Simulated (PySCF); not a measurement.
# C5H5O: the cost of one run

Program: PySCF 2.14.0. Level of theory: levels as typed in each script, gas phase, geometry from GFN2-xTB. These are calculated values, not measurements.

1 further run of the same task is left out (it didn't finish).

## Step 1: The starting structure

11 atoms, charge 1, spin multiplicity 1.

Bond lengths: C1–C2 1.395 Å, C1–C6 1.395 Å, C1–H7 1.081 Å, C2–C3 1.380 Å, C2–H8 1.079 Å, C3–O4 1.308 Å, C3–H9 1.084 Å, O4–C5 1.308 Å, C5–C6 1.380 Å, C5–H10 1.084 Å, C6–H11 1.079 Å. Angles: C2–C1–C6 118.9°, C2–C1–H7 120.5°, C6–C1–H7 120.5°, C1–C2–C3 118.0°, C1–C2–H8 121.6°, C3–C2–H8 120.4°, C2–C3–O4 121.8°, C2–C3–H9 124.0°, O4–C3–H9 114.1°, C3–O4–C5 121.4°, O4–C5–C6 121.8°, O4–C5–H10 114.1°, C6–C5–H10 124.0°, C1–C6–C5 118.0°, C1–C6–H11 121.6°, C5–C6–H11 120.4°.

Geometry (Å):

```csv
atom,x (Å),y (Å),z (Å)
C1,-0.0004,1.3994,0.0000
C2,-1.2014,0.6901,0.0000
C3,-1.1404,-0.6885,0.0000
O4,0.0004,-1.3281,0.0000
C5,1.1408,-0.6879,0.0000
C6,1.2011,0.6907,0.0000
H7,-0.0007,2.4800,0.0000
H8,-2.1551,1.1945,0.0000
H9,-2.0110,-1.3346,0.0000
H10,2.0117,-1.3335,0.0000
H11,2.1545,1.1956,0.0000
```

## Step 2: Ring currents (PBE0/def2-svp)

The input, input.py:

```python
import numpy as np
from pyscf import gto, scf, dft
from pyscf.prop import nmr
from pyscf.data import nist

def solve(mol, dm0=None, hcore=None):
    mf = (dft.UKS if mol.spin else dft.RKS)(mol, xc='pbe0')
    mf.grids.level = 3
    mf.conv_tol, mf.max_cycle = 1e-8, 80
    if hcore is not None:
        mf.get_hcore = lambda *args: hcore
    mf.kernel(dm0)
    if not mf.converged:
        mf = mf.newton().run(mf.mo_coeff, mf.mo_occ, max_cycle=30)
    assert mf.converged, 'SCF not converged'
    return mf

mol = gto.M(atom='''
C     -0.00038     1.39937     0.00000
C     -1.20143     0.69007     0.00000
C     -1.14039    -0.68850     0.00000
O      0.00036    -1.32806     0.00000
C      1.14076    -0.68789     0.00000
C      1.20107     0.69071     0.00000
H     -0.00067     2.47999     0.00000
H     -2.15509     1.19448     0.00000
H     -2.01097    -1.33460     0.00000
H      2.01169    -1.33353     0.00000
H      2.15446     1.19563     0.00000
''', basis='def2-svp', charge=1, spin=0, verbose=4)
mf = solve(mol)
vxc = nmr.rks.get_vxc_giao  # smaller grid blocks
nmr.rks.get_vxc_giao = lambda *a, **k: vxc(*a, **{**k, 'max_memory': 300})
calc = nmr.RKS(mf)
calc.cphf = True
nuclei = calc.kernel()
mo1 = calc.mo10
# ring centres and points 1 angstrom above and below them
points = np.array([
    [-0.0000, 0.0126, 0.0000],
    [-0.0000, 0.0126, 1.0000],
    [-0.0000, 0.0126, -1.0000],
]) / nist.BOHR
mol.atom_coord = lambda i, unit='Bohr': points[i]
idx = range(len(points))
sigma = (calc.dia(shielding_nuc=idx) + calc.para(mo10=mo1, shielding_nuc=idx)[0]) * nist.ALPHA**2 * 1e6
for p, t in zip(points, sigma):
    print('NICS at %8.4f %8.4f %8.4f  %8.2f ppm' % (*(p * nist.BOHR), -t.trace() / 3))
occ = mf.mo_coeff[:, mf.mo_occ > 0]
dm1 = np.array([mf.mo_coeff @ (2 * x) @ occ.T for x in mo1])
np.savez('result.npz', sigma=sigma, nuclei=nuclei, dm0=mf.make_rdm1(), dm1=dm1, e=mf.e_tot, eps=mf.mo_energy, occ=mf.mo_occ)
```

Launch:

```console
$ OMP_NUM_THREADS=1 python input.py
```

**Question.** How long does this run take on 1 thread of Intel Xeon Platinum 8375C at 2.90GHz (Ice Lake), shared host, and how much memory does it need?

About 29 s, with a peak of 0.66 GiB.
